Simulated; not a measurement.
The input, for the program:

```yaml
crystal:
  periodic: [false, false, false]
  atoms:
    - {symbol: Si, position_ang: [0.000000, -0.241605, 0.566028]}
    - {symbol: O, position_ang: [0.000000, 0.349592, -1.058088]}
    - {symbol: H, position_ang: [0.000000, 1.182932, 1.023454]}
basis:
  gaussian: {orbitals: cc-pVDZ}
magnetization: {spin_polarized: false, initial_magnetization: 3}
correlation: {method: fic_nevpt4_sd, electrons: outside_noble_gas, active_space: {window: {electrons: 3, orbitals: 5}, states: [{multiplicity: 4, weights: [0.5, 1]}]}}
```

```sh
$ dft run in.yaml --threads 1 --pin off --events-out ev --progress --plain --max-ram 2393MiB
```

The program prints:

```
662 factors; integrals over basis functions are off by at most 1.7e-7 eV
mean field evaluation 1: about -9908.4031 eV, gradient 2.1e1 eV
mean field evaluation 2: about -9908.4315 eV, gradient 2.1e1 eV
mean field evaluation 4: about -9911.1105 eV, gradient 3.4e0 eV
mean field evaluation 8: about -9911.4975 eV, gradient 1.1e0 eV
mean field evaluation 16: about -9911.5976 eV, gradient 1.3e-6 eV
mean field evaluation 32: about -9907.3431 eV, gradient 1.5e1 eV
mean field evaluation 64: about -9911.5928 eV, gradient 8.7e-1 eV
mean field evaluation 96: about -9911.5976 eV, gradient 1.1e-6 eV
mean field -9911.59756347 eV, -364.2444921354 hartree, gradient 1.1e-6 eV, S^2 3.750000; 8 other end points of the search recorded, 0 dependent functions left out
reference -9911.59756347 eV, -364.2444921354 hartree; 13, 10 occupied and 24, 27 virtual orbitals, 662 factors
state -9911.55191378 eV, -364.2428145401 hartree
state -9908.74568260 eV, -364.1396874465 hartree
state -9911.55191378 eV, -364.2428145401 hartree; corrected -9917.99005985 eV, -364.4794120442 hartree
state -9908.74568260 eV, -364.1396874465 hartree; corrected -9915.28760049 eV, -364.3800984946 hartree
Total energy: -9916.18842027 eV, -364.4132030111 hartree
```

Natural occupations, averaged over the states: 1.0000 0.9986 0.6662 0.3338 0.0014.

The total printed last is the weighted mean of the 2 states, 1.802 eV above the lowest of them, and is no single state's energy. Before any correction even the lowest state lies above the reference determinant, by 0.05 eV, so the averaged orbitals or the space serve it badly.

Ran on 1 thread of Arm Neoverse V2, shared host: 2.7 s wall, 0.15 GiB peak host memory.
